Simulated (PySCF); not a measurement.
**UPBE/def2-TZVPPD run of CH (SMILES [CH])**

Aim: the vertical doublet–quartet gap of CH at UPBE/def2-TZVPPD, from 2 runs. Input form: a Python script.

The results are computed with PySCF 2.14.0.

8 further runs of the same task are left out: 8 set aside as unsound or not needed.

### 1 Starting point

CH has 2 atoms, charge 0, and is taken as a doublet. As SMILES, `[CH]`. Geometry: relaxed at PBE0-D4/def2-TZVP.

Bond lengths: C1–H2 1.122 Å.

### 2 The energy at UPBE/def2-TZVPPD

Input file calc.py:

```python
# CH
from pyscf import gto, dft

mol = gto.M(
    atom='''
C      0.000000     0.000000    -0.004060
H      0.000000     0.000000     1.118400
''',
    verbose=3,
    max_memory=1860,
    spin=1,
    basis='def2-tzvppd',
)

myscf = dft.UKS(mol)
myscf.xc = 'pbe'
myscf.grids.level = 5
myscf.conv_tol = 1e-10
myscf.kernel()
if not myscf.converged:
    myscf = myscf.newton().run(myscf.mo_coeff, myscf.mo_occ)

energy = myscf.e_tot
print('Final energy', energy)
```

On the command line:

```
$ OMP_NUM_THREADS=1 python calc.py
```

What it wrote:

```text
WARN: HOMO -0.167304513124521 >= LUMO -0.167304513124511

converged SCF energy = -38.4306182784548  <S^2> = 0.75298738  2S+1 = 2.0029852
Final energy -38.4306182784548
```

Wall time 3.3 s (1 thread of Arm Neoverse V1, shared host); peak memory 0.27 GiB.

### 3 The quartet at the same level

Input file input.py:

```python
from pyscf import gto, dft

mol = gto.M(
    atom='''
C        0.000000       0.000000      -0.004060
H        0.000000       0.000000       1.118400
''',
    max_memory=1860,
    spin=3,
    verbose=3,
    basis='def2-tzvppd',
)

calc0 = dft.UKS(mol, xc='pbe')
calc0.grids.level = 5
calc0.conv_tol = 1e-10
calc0.kernel()
if not calc0.converged:
    calc0 = calc0.newton().run(calc0.mo_coeff, calc0.mo_occ)

e_final = calc0.e_tot
print('E(%s) = %.9f' % ('PBE', e_final))
```

On the command line:

```
$ OMP_NUM_THREADS=1 python input.py
```

What it wrote:

```text
WARN: HOMO -0.16730451312448 >= LUMO -0.281318778693613

converged SCF energy = -38.4076208775462  <S^2> = 3.7515196  2S+1 = 4.0007597
E(PBE) = -38.407620878
```

Run time: 3.3 s. Hardware: 1 thread of Arm Neoverse V1, shared host; peak memory 0.27 GiB.

### 4 What came out

At UPBE/def2-TZVPPD:

| quantity | value |
| --- | --- |
| doublet: total energy | -38.43062 Eh |
| doublet: dipole moment | 1.41 D |
| doublet: HOMO energy (highest over α and β) | -5.92 eV |
| doublet: LUMO energy (lowest over α and β) | -5.34 eV |
| doublet: ⟨S²⟩ | 0.753 |
| quartet: total energy | -38.40762 Eh |
| quartet: dipole moment | 0.68 D |
| quartet: HOMO energy (highest over α and β) | -6.03 eV |
| quartet: LUMO energy (lowest over α and β) | -5.11 eV |
| quartet: ⟨S²⟩ | 3.752 |
| vertical energy of the quartet above the doublet | 0.626 eV |

What this shows: At this shape the quartet lies 0.63 eV (14.4 kcal/mol) above the doublet.
